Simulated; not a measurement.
A short molecular-dynamics run on C₃H₃F₃, SMILES `F[C@H]1[C@H](F)[C@H]1F`.

```yaml
crystal:
  periodic: [false, false, false]
  atoms:
    - {symbol: F, position_ang: [1.938561, -0.277213, 0.082513]}
    - {symbol: C, position_ang: [0.760494, 0.185692, -0.391150]}
    - {symbol: C, position_ang: [-0.472999, -0.669821, -0.278466]}
    - {symbol: F, position_ang: [-0.387651, -1.890607, 0.295016]}
    - {symbol: C, position_ang: [-0.297697, 0.517516, 0.599766]}
    - {symbol: F, position_ang: [-1.074985, 1.615050, 0.423892]}
    - {symbol: H, position_ang: [0.860744, 0.790746, -1.286440]}
    - {symbol: H, position_ang: [-1.180705, -0.625139, -1.099956]}
    - {symbol: H, position_ang: [-0.057164, 0.307377, 1.637625]}
basis:
  gaussian: {orbitals: def2-SVP}
hamiltonian: {xc: {name: r2SCAN}, dispersion: d3bj}
md: {timestep: 0.5 fs, n_steps: 30, ensemble: nvt_nose_hoover, temperature: 1500, initial_velocities: maxwell_boltzmann, seed: 733}
```

```sh
$ dft run in.yaml --threads 4 --pin off --events-out ev --progress --plain --max-ram 10444MiB
```

| step | time (fs) | potential energy (eV) | kinetic (eV) | T (K) | conserved (eV) |
| --- | --- | --- | --- | --- | --- |
| 0 | 0.0 | -11294.5599 | 1.3572 | 1500 | -11293.2027 |
| 1 | 0.5 | -11294.5374 | 1.3352 | 1476 | -11293.2022 |
| 2 | 1.0 | -11294.4835 | 1.2821 | 1417 | -11293.2014 |
| 3 | 1.5 | -11294.4097 | 1.2089 | 1336 | -11293.2007 |
| 4 | 2.0 | -11294.3270 | 1.1267 | 1245 | -11293.2003 |
| 5 | 2.5 | -11294.2426 | 1.0424 | 1152 | -11293.2002 |
| 6 | 3.0 | -11294.1579 | 0.9576 | 1058 | -11293.2004 |
| 7 | 3.5 | -11294.0715 | 0.8711 | 963 | -11293.2004 |
| 8 | 4.0 | -11293.9821 | 0.7820 | 864 | -11293.2003 |
| 9 | 4.5 | -11293.8918 | 0.6921 | 765 | -11293.2000 |
| 10 | 5.0 | -11293.8059 | 0.6067 | 671 | -11293.1995 |
| 11 | 5.5 | -11293.7317 | 0.5331 | 589 | -11293.1990 |
| 12 | 6.0 | -11293.6765 | 0.4782 | 529 | -11293.1987 |
| 13 | 6.5 | -11293.6453 | 0.4473 | 494 | -11293.1985 |
| 14 | 7.0 | -11293.6403 | 0.4423 | 489 | -11293.1986 |
| 15 | 7.5 | -11293.6601 | 0.4619 | 511 | -11293.1989 |
| 16 | 8.0 | -11293.7004 | 0.5020 | 555 | -11293.1993 |
| 17 | 8.5 | -11293.7550 | 0.5564 | 615 | -11293.1997 |
| 18 | 9.0 | -11293.8172 | 0.6183 | 683 | -11293.2002 |
| 19 | 9.5 | -11293.8802 | 0.6812 | 753 | -11293.2005 |
| 20 | 10.0 | -11293.9382 | 0.7392 | 817 | -11293.2008 |
| 21 | 10.5 | -11293.9865 | 0.7876 | 870 | -11293.2010 |
| 22 | 11.0 | -11294.0226 | 0.8242 | 911 | -11293.2010 |
| 23 | 11.5 | -11294.0471 | 0.8492 | 939 | -11293.2008 |
| 24 | 12.0 | -11294.0628 | 0.8656 | 957 | -11293.2006 |
| 25 | 12.5 | -11294.0734 | 0.8767 | 969 | -11293.2005 |
| 26 | 13.0 | -11294.0803 | 0.8839 | 977 | -11293.2007 |
| 27 | 13.5 | -11294.0818 | 0.8856 | 979 | -11293.2009 |
| 28 | 14.0 | -11294.0748 | 0.8790 | 971 | -11293.2011 |
| 29 | 14.5 | -11294.0572 | 0.8620 | 953 | -11293.2010 |
| 30 | 15.0 | -11294.0308 | 0.8364 | 924 | -11293.2006 |

Velocities are drawn at the set temperature; a run this short doesn't reach equilibrium.

Frames (Å, forces in eV/Å):

```xyz
9
time=0.0 fs
F     1.939   -0.277    0.083    0.129   -0.119    0.092
C     0.760    0.186   -0.391    0.109   -0.147    0.155
C    -0.473   -0.670   -0.278    0.119   -0.140    0.154
F    -0.388   -1.891    0.295    0.078   -0.154    0.097
C    -0.298    0.518    0.600   -0.165    0.215   -0.175
F    -1.075    1.615    0.424   -0.103    0.141   -0.059
H     0.861    0.791   -1.286    0.003    0.277   -0.341
H    -1.181   -0.625   -1.100   -0.301    0.066   -0.313
H    -0.057    0.307    1.638    0.131   -0.137    0.390
9
time=0.5 fs
F     1.933   -0.280    0.083    0.311   -0.121   -0.020
C     0.763    0.183   -0.393   -0.477    0.056    0.366
C    -0.474   -0.672   -0.281    0.537    0.201    0.586
F    -0.382   -1.888    0.294    0.080   -0.276    0.157
C    -0.297    0.522    0.609   -0.186   -0.140   -1.075
F    -1.075    1.617    0.421   -0.033    0.109    0.064
H     0.823    0.813   -1.279    0.215    0.162   -0.267
H    -1.174   -0.629   -1.091   -0.637    0.077   -0.695
H    -0.069    0.276    1.629    0.190   -0.068    0.883
9
time=1.0 fs
F     1.928   -0.283    0.083    0.504   -0.127   -0.119
C     0.766    0.180   -0.395   -1.055    0.311    0.485
C    -0.474   -0.674   -0.283    0.916    0.518    0.955
F    -0.377   -1.886    0.293    0.080   -0.396    0.218
C    -0.296    0.526    0.618   -0.183   -0.461   -1.835
F    -1.074    1.618    0.417    0.031    0.077    0.188
H     0.785    0.835   -1.272    0.426   -0.002   -0.131
H    -1.169   -0.633   -1.083   -0.935    0.083   -1.029
H    -0.080    0.244    1.622    0.217   -0.004    1.267
9
time=1.5 fs
F     1.923   -0.286    0.084    0.701   -0.136   -0.205
C     0.768    0.177   -0.397   -1.616    0.601    0.538
C    -0.475   -0.676   -0.284    1.207    0.809    1.212
F    -0.372   -1.883    0.293    0.079   -0.513    0.278
C    -0.295    0.529    0.627   -0.150   -0.770   -2.388
F    -1.074    1.620    0.414    0.087    0.044    0.307
H     0.748    0.858   -1.266    0.637   -0.200    0.039
H    -1.167   -0.637   -1.078   -1.148    0.085   -1.265
H    -0.091    0.213    1.619    0.203    0.081    1.483
9
time=2.0 fs
F     1.918   -0.289    0.084    0.897   -0.147   -0.278
C     0.770    0.175   -0.399   -2.149    0.904    0.553
C    -0.475   -0.678   -0.286    1.367    1.070    1.315
F    -0.367   -1.881    0.292    0.078   -0.624    0.336
C    -0.294    0.533    0.635   -0.089   -1.088   -2.702
F    -1.073    1.622    0.411    0.135    0.010    0.420
H     0.713    0.880   -1.260    0.849   -0.414    0.215
H    -1.167   -0.640   -1.076   -1.240    0.080   -1.360
H    -0.101    0.181    1.619    0.152    0.210    1.502
9
time=2.5 fs
F     1.913   -0.292    0.085    1.084   -0.160   -0.339
C     0.772    0.172   -0.401   -2.637    1.198    0.557
C    -0.475   -0.679   -0.287    1.376    1.300    1.249
F    -0.362   -1.878    0.291    0.076   -0.728    0.389
C    -0.293    0.537    0.643   -0.011   -1.426   -2.792
F    -1.073    1.623    0.408    0.177   -0.026    0.523
H     0.680    0.901   -1.253    1.055   -0.622    0.372
H    -1.170   -0.644   -1.077   -1.194    0.069   -1.296
H    -0.111    0.150    1.622    0.073    0.394    1.336
9
time=3.0 fs
F     1.908   -0.295    0.085    1.257   -0.171   -0.391
C     0.773    0.170   -0.403   -3.066    1.463    0.571
C    -0.475   -0.681   -0.288    1.240    1.497    1.032
F    -0.357   -1.876    0.290    0.075   -0.823    0.437
C    -0.292    0.540    0.650    0.068   -1.781   -2.705
F    -1.072    1.625    0.405    0.212   -0.062    0.616
H     0.650    0.921   -1.245    1.250   -0.806    0.492
H    -1.175   -0.647   -1.081   -1.017    0.054   -1.086
H    -0.121    0.120    1.629   -0.018    0.628    1.033
9
time=3.5 fs
F     1.904   -0.298    0.086    1.408   -0.179   -0.436
C     0.773    0.168   -0.404   -3.421    1.684    0.610
C    -0.474   -0.682   -0.289    0.989    1.659    0.707
F    -0.351   -1.874    0.290    0.074   -0.905    0.476
C    -0.291    0.543    0.656    0.131   -2.133   -2.510
F    -1.071    1.627    0.402    0.243   -0.101    0.699
H     0.622    0.938   -1.236    1.424   -0.955    0.567
H    -1.184   -0.650   -1.088   -0.742    0.038   -0.766
H    -0.130    0.092    1.638   -0.106    0.892    0.655
9
time=4.0 fs
F     1.899   -0.301    0.086    1.532   -0.182   -0.479
C     0.773    0.167   -0.406   -3.690    1.852    0.681
C    -0.473   -0.682   -0.290    0.665    1.781    0.327
F    -0.346   -1.872    0.289    0.074   -0.973    0.506
C    -0.290    0.545    0.662    0.164   -2.458   -2.270
F    -1.071    1.628    0.399    0.272   -0.144    0.771
H     0.598    0.954   -1.225    1.574   -1.060    0.592
H    -1.194   -0.653   -1.097   -0.412    0.023   -0.389
H    -0.140    0.065    1.649   -0.179    1.162    0.259
9
time=4.5 fs
F     1.895   -0.304    0.086    1.625   -0.180   -0.520
C     0.772    0.166   -0.407   -3.868    1.961    0.789
C    -0.472   -0.683   -0.291    0.314    1.861   -0.054
F    -0.341   -1.870    0.289    0.075   -1.024    0.526
C    -0.289    0.547    0.668    0.161   -2.735   -2.034
F    -1.070    1.630    0.396    0.300   -0.190    0.833
H     0.578    0.967   -1.214    1.694   -1.117    0.569
H    -1.205   -0.656   -1.107   -0.071    0.012   -0.002
H    -0.151    0.042    1.660   -0.230    1.412   -0.108
9
time=5.0 fs
F     1.891   -0.307    0.086    1.684   -0.171   -0.564
C     0.770    0.165   -0.408   -3.948    2.008    0.935
C    -0.471   -0.683   -0.291   -0.032    1.898   -0.396
F    -0.336   -1.868    0.288    0.075   -1.057    0.534
C    -0.288    0.549    0.673    0.119   -2.947   -1.831
F    -1.070    1.632    0.394    0.330   -0.240    0.888
H     0.562    0.977   -1.200    1.781   -1.123    0.498
H    -1.216   -0.658   -1.116    0.248    0.007    0.356
H    -0.162    0.021    1.671   -0.257    1.625   -0.421
9
time=5.5 fs
F     1.887   -0.311    0.086    1.708   -0.154   -0.611
C     0.768    0.164   -0.409   -3.931    1.989    1.121
C    -0.470   -0.682   -0.292   -0.348    1.892   -0.674
F    -0.330   -1.867    0.288    0.076   -1.070    0.531
C    -0.287    0.550    0.678    0.042   -3.084   -1.679
F    -1.069    1.633    0.391    0.360   -0.295    0.935
H     0.550    0.984   -1.186    1.832   -1.076    0.383
H    -1.227   -0.661   -1.125    0.521    0.007    0.660
H    -0.173    0.005    1.681   -0.262    1.790   -0.665
9
time=6.0 fs
F     1.884   -0.314    0.086    1.698   -0.131   -0.661
C     0.764    0.164   -0.410   -3.816    1.905    1.345
C    -0.470   -0.681   -0.293   -0.622    1.843   -0.876
F    -0.325   -1.865    0.288    0.076   -1.064    0.517
C    -0.286    0.550    0.683   -0.066   -3.142   -1.584
F    -1.068    1.635    0.389    0.394   -0.353    0.975
H     0.542    0.989   -1.171    1.848   -0.973    0.225
H    -1.236   -0.664   -1.132    0.736    0.014    0.897
H    -0.185   -0.007    1.690   -0.247    1.902   -0.838
9
time=6.5 fs
F     1.880   -0.317    0.086    1.654   -0.102   -0.714
C     0.760    0.165   -0.410   -3.608    1.755    1.607
C    -0.469   -0.680   -0.294   -0.848    1.754   -0.998
F    -0.320   -1.864    0.288    0.076   -1.039    0.493
C    -0.285    0.549    0.687   -0.201   -3.121   -1.548
F    -1.067    1.636    0.387    0.429   -0.415    1.009
H     0.539    0.992   -1.155    1.826   -0.813    0.026
H    -1.244   -0.667   -1.137    0.889    0.025    1.062
H    -0.198   -0.015    1.696   -0.217    1.957   -0.937
9
time=7.0 fs
F     1.877   -0.320    0.086    1.582   -0.069   -0.767
C     0.755    0.166   -0.410   -3.311    1.541    1.903
C    -0.468   -0.679   -0.295   -1.024    1.626   -1.041
F    -0.315   -1.863    0.287    0.075   -0.996    0.459
C    -0.284    0.548    0.691   -0.358   -3.022   -1.572
F    -1.066    1.638    0.384    0.466   -0.480    1.037
H     0.540    0.992   -1.139    1.768   -0.597   -0.209
H    -1.249   -0.670   -1.140    0.976    0.040    1.155
H    -0.212   -0.017    1.701   -0.173    1.956   -0.964
9
time=7.5 fs
F     1.874   -0.323    0.086    1.483   -0.033   -0.820
C     0.750    0.167   -0.410   -2.937    1.275    2.223
C    -0.468   -0.677   -0.297   -1.149    1.465   -1.008
F    -0.309   -1.862    0.287    0.073   -0.936    0.417
C    -0.283    0.547    0.694   -0.530   -2.846   -1.659
F    -1.066    1.639    0.382    0.503   -0.546    1.058
H     0.545    0.992   -1.124    1.678   -0.333   -0.472
H    -1.252   -0.672   -1.140    0.998    0.058    1.177
H    -0.225   -0.016    1.703   -0.120    1.897   -0.916
9
time=8.0 fs
F     1.872   -0.326    0.085    1.363    0.001   -0.868
C     0.744    0.168   -0.409   -2.497    0.973    2.550
C    -0.468   -0.675   -0.298   -1.221    1.274   -0.901
F    -0.304   -1.861    0.287    0.069   -0.863    0.367
C    -0.282    0.544    0.697   -0.713   -2.594   -1.812
F    -1.065    1.640    0.380    0.541   -0.612    1.072
H     0.555    0.990   -1.109    1.562   -0.036   -0.747
H    -1.253   -0.675   -1.137    0.955    0.077    1.129
H    -0.239   -0.009    1.702   -0.059    1.780   -0.790
9
time=8.5 fs
F     1.869   -0.330    0.085    1.227    0.033   -0.909
C     0.737    0.170   -0.408   -2.007    0.666    2.858
C    -0.468   -0.672   -0.300   -1.239    1.058   -0.721
F    -0.299   -1.860    0.287    0.064   -0.778    0.312
C    -0.282    0.542    0.700   -0.901   -2.270   -2.034
F    -1.063    1.642    0.379    0.577   -0.676    1.079
H     0.568    0.988   -1.097    1.430    0.265   -1.011
H    -1.251   -0.677   -1.131    0.844    0.097    1.009
H    -0.253    0.001    1.700    0.005    1.606   -0.584
9
time=9.0 fs
F     1.866   -0.333    0.084    1.079    0.059   -0.940
C     0.730    0.171   -0.406   -1.483    0.397    3.110
C    -0.468   -0.670   -0.302   -1.199    0.821   -0.469
F    -0.293   -1.859    0.287    0.057   -0.685    0.253
C    -0.281    0.538    0.703   -1.091   -1.881   -2.322
F    -1.062    1.643    0.377    0.611   -0.737    1.078
H     0.585    0.987   -1.087    1.291    0.532   -1.231
H    -1.248   -0.679   -1.123    0.664    0.115    0.819
H    -0.268    0.016    1.697    0.071    1.379   -0.297
9
time=9.5 fs
F     1.864   -0.336    0.083    0.926    0.077   -0.959
C     0.723    0.173   -0.404   -0.938    0.213    3.265
C    -0.469   -0.667   -0.304   -1.102    0.571   -0.147
F    -0.288   -1.858    0.287    0.047   -0.586    0.190
C    -0.281    0.535    0.705   -1.278   -1.440   -2.665
F    -1.061    1.644    0.375    0.641   -0.791    1.067
H     0.604    0.988   -1.080    1.154    0.717   -1.372
H    -1.243   -0.681   -1.113    0.418    0.129    0.560
H    -0.282    0.034    1.693    0.134    1.109    0.062
9
time=10.0 fs
F     1.862   -0.339    0.083    0.772    0.086   -0.963
C     0.716    0.175   -0.401   -0.379    0.156    3.287
C    -0.469   -0.664   -0.306   -0.951    0.311    0.236
F    -0.283   -1.858    0.288    0.035   -0.485    0.125
C    -0.281    0.531    0.706   -1.459   -0.967   -3.038
F    -1.060    1.645    0.374    0.665   -0.838    1.046
H     0.627    0.989   -1.076    1.018    0.783   -1.403
H    -1.237   -0.682   -1.101    0.109    0.140    0.240
H    -0.295    0.054    1.689    0.192    0.814    0.470
9
time=10.5 fs
F     1.860   -0.342    0.082    0.620    0.087   -0.951
C     0.708    0.176   -0.397    0.195    0.247    3.153
C    -0.470   -0.661   -0.308   -0.760    0.048    0.662
F    -0.277   -1.857    0.288    0.019   -0.385    0.060
C    -0.281    0.527    0.707   -1.633   -0.492   -3.393
F    -1.059    1.646    0.373    0.681   -0.875    1.014
H     0.652    0.993   -1.075    0.880    0.707   -1.308
H    -1.230   -0.684   -1.089   -0.245    0.144   -0.125
H    -0.309    0.077    1.686    0.243    0.519    0.888
9
time=11.0 fs
F     1.858   -0.346    0.081    0.474    0.080   -0.924
C     0.700    0.178   -0.393    0.792    0.476    2.865
C    -0.472   -0.658   -0.310   -0.553   -0.215    1.101
F    -0.272   -1.857    0.288    0.000   -0.288   -0.005
C    -0.282    0.523    0.707   -1.802   -0.049   -3.665
F    -1.057    1.646    0.372    0.690   -0.900    0.970
H     0.679    0.999   -1.078    0.726    0.498   -1.094
H    -1.224   -0.684   -1.077   -0.617    0.142   -0.504
H    -0.321    0.100    1.685    0.290    0.255    1.256
9
time=11.5 fs
F     1.856   -0.349    0.079    0.337    0.068   -0.881
C     0.693    0.180   -0.388    1.415    0.806    2.447
C    -0.473   -0.655   -0.312   -0.369   -0.474    1.508
F    -0.267   -1.856    0.288   -0.021   -0.197   -0.068
C    -0.283    0.519    0.706   -1.970    0.332   -3.779
F    -1.056    1.647    0.371    0.688   -0.914    0.913
H     0.707    1.006   -1.083    0.549    0.193   -0.789
H    -1.220   -0.685   -1.067   -0.965    0.135   -0.857
H    -0.333    0.125    1.687    0.337    0.050    1.507
9
time=12.0 fs
F     1.854   -0.352    0.078    0.211    0.051   -0.825
C     0.686    0.182   -0.383    2.060    1.180    1.936
C    -0.474   -0.652   -0.313   -0.251   -0.725    1.833
F    -0.261   -1.856    0.288   -0.046   -0.112   -0.130
C    -0.284    0.515    0.705   -2.143    0.633   -3.675
F    -1.054    1.647    0.370    0.676   -0.915    0.846
H     0.737    1.013   -1.090    0.343   -0.160   -0.433
H    -1.218   -0.685   -1.058   -1.240    0.126   -1.132
H    -0.344    0.149    1.693    0.390   -0.079    1.580
9
time=12.5 fs
F     1.852   -0.355    0.077    0.098    0.033   -0.757
C     0.679    0.185   -0.377    2.716    1.544    1.375
C    -0.475   -0.649   -0.314   -0.243   -0.966    2.026
F    -0.256   -1.855    0.288   -0.074   -0.034   -0.188
C    -0.286    0.511    0.703   -2.323    0.855   -3.321
F    -1.052    1.648    0.369    0.653   -0.904    0.768
H     0.768    1.019   -1.099    0.113   -0.510   -0.068
H    -1.219   -0.685   -1.053   -1.393    0.117   -1.286
H    -0.354    0.173    1.702    0.453   -0.136    1.450
9
time=13.0 fs
F     1.850   -0.358    0.075   -0.001    0.015   -0.677
C     0.673    0.187   -0.371    3.360    1.852    0.802
C    -0.477   -0.647   -0.315   -0.366   -1.193    2.060
F    -0.251   -1.855    0.288   -0.103    0.036   -0.243
C    -0.288    0.507    0.700   -2.510    1.018   -2.734
F    -1.050    1.648    0.369    0.619   -0.882    0.681
H     0.799    1.025   -1.107   -0.132   -0.817    0.273
H    -1.223   -0.684   -1.050   -1.394    0.111   -1.291
H    -0.364    0.197    1.715    0.527   -0.141    1.129
9
time=13.5 fs
F     1.848   -0.361    0.073   -0.084   -0.003   -0.589
C     0.668    0.190   -0.364    3.968    2.075    0.246
C    -0.478   -0.645   -0.315   -0.615   -1.401    1.936
F    -0.245   -1.854    0.288   -0.136    0.099   -0.295
C    -0.291    0.503    0.697   -2.695    1.147   -1.974
F    -1.048    1.648    0.368    0.573   -0.849    0.589
H     0.830    1.029   -1.115   -0.378   -1.055    0.566
H    -1.231   -0.684   -1.050   -1.242    0.110   -1.149
H    -0.371    0.221    1.731    0.608   -0.122    0.668
9
time=14.0 fs
F     1.846   -0.364    0.072   -0.149   -0.020   -0.492
C     0.663    0.194   -0.358    4.512    2.196   -0.271
C    -0.480   -0.643   -0.315   -0.953   -1.582    1.683
F    -0.240   -1.854    0.288   -0.170    0.155   -0.342
C    -0.294    0.500    0.693   -2.865    1.266   -1.120
F    -1.047    1.648    0.367    0.517   -0.808    0.494
H     0.860    1.030   -1.121   -0.615   -1.215    0.797
H    -1.242   -0.683   -1.053   -0.963    0.113   -0.888
H    -0.378    0.244    1.749    0.687   -0.106    0.139
9
time=14.5 fs
F     1.845   -0.368    0.070   -0.197   -0.037   -0.388
C     0.659    0.198   -0.352    4.966    2.212   -0.734
C    -0.482   -0.641   -0.315   -1.328   -1.727    1.350
F    -0.235   -1.854    0.288   -0.207    0.204   -0.386
C    -0.298    0.497    0.689   -3.003    1.390   -0.255
F    -1.045    1.648    0.367    0.449   -0.757    0.397
H     0.889    1.028   -1.126   -0.831   -1.292    0.962
H    -1.254   -0.681   -1.059   -0.604    0.117   -0.554
H    -0.383    0.267    1.766    0.756   -0.110   -0.391
9
time=15.0 fs
F     1.843   -0.371    0.068   -0.226   -0.055   -0.279
C     0.657    0.202   -0.346    5.308    2.124   -1.129
C    -0.484   -0.640   -0.314   -1.682   -1.827    0.986
F    -0.229   -1.853    0.288   -0.247    0.248   -0.427
C    -0.303    0.494    0.685   -3.096    1.521    0.554
F    -1.042    1.648    0.367    0.370   -0.699    0.300
H     0.915    1.023   -1.128   -1.019   -1.291    1.059
H    -1.269   -0.680   -1.065   -0.216    0.120   -0.196
H    -0.386    0.290    1.783    0.808   -0.141   -0.869
```

Hardware: 4 threads of an Arm Neoverse V1 on a shared host. Wall time 49 s, peak host memory 0.21 GiB.
